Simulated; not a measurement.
## A barrier at the coupled-cluster level

Start structure (C₂H₃S, doublet), relaxed at PBE0-D4/def2-TZVP:

| atom | x (Å) | y (Å) | z (Å) |
| --- | --- | --- | --- |
| C1 | -1.1027 | 0.1135 | 0.1741 |
| C2 | -0.4346 | 0.9875 | -0.3082 |
| S3 | 1.3821 | -1.3181 | -0.4775 |
| H4 | -1.7018 | -0.6586 | 0.5976 |
| H5 | 0.1506 | 1.7656 | -0.7401 |
| H6 | 1.7064 | -0.8900 | 0.7540 |

The step: C₂H₂ (C#C) + HS → C₂H₃S ([CH][CH][SH]); bonds formed: C1–S3. Basis: def2-TZVPP and def2-QZVPP; cores frozen in the correlated methods; orbitals are unrestricted. Extrapolation: Hartree–Fock as exp(−7.88 √X), correlation as X^−2.97. Energies below are by CCSD(T) at an estimated basis limit (MP2 extrapolated from triple and quadruple zeta, plus CCSD(T) − MP2 in triple zeta).

Problem. What are the electronic barrier and the energy of the step, from the start structure to the end structure? (Judge from chemistry; the value comes from the calculation.)

Solution. The calculation gives: Barrier 0.161 eV; step energy -0.420 eV (downhill); reverse barrier, their difference, 0.581 eV. Barrier and step energy count from the start structure, the reverse barrier from the end structure.

The saddle point: One imaginary mode of 259i cm⁻¹.
```csv
pair,start (Å),saddle (Å),end (Å)
C1–S3,2.94,2.44,1.77
```

Zero-point energy (harmonic, PBE0-D4): ZPE is 0.947 eV at the start and 0.946 eV at the saddle, so the barrier goes from 0.161 to 0.160 eV.

The T1 diagnostic stays at or below 0.036. ⟨S²⟩ of the unrestricted Hartree–Fock references: 0.76 to 0.96 (a pure state has 0.75). The unrestricted reference is spin-contaminated, which hurts MP2 most.

Labels in which every atom is bracketed show which atoms are joined, not bond orders.

For scale, one of the runs: CCSD(T)/def2-TZVPP, 146 basis functions, launched by `dft run in.yaml --threads 2 --pin off --events-out ev --progress --plain --max-ram 4352MiB`. Hardware: 2 CPU threads of an Intel Xeon 6975P-C, shared host. Wall time 24 s; peak host memory 2.2 GiB.
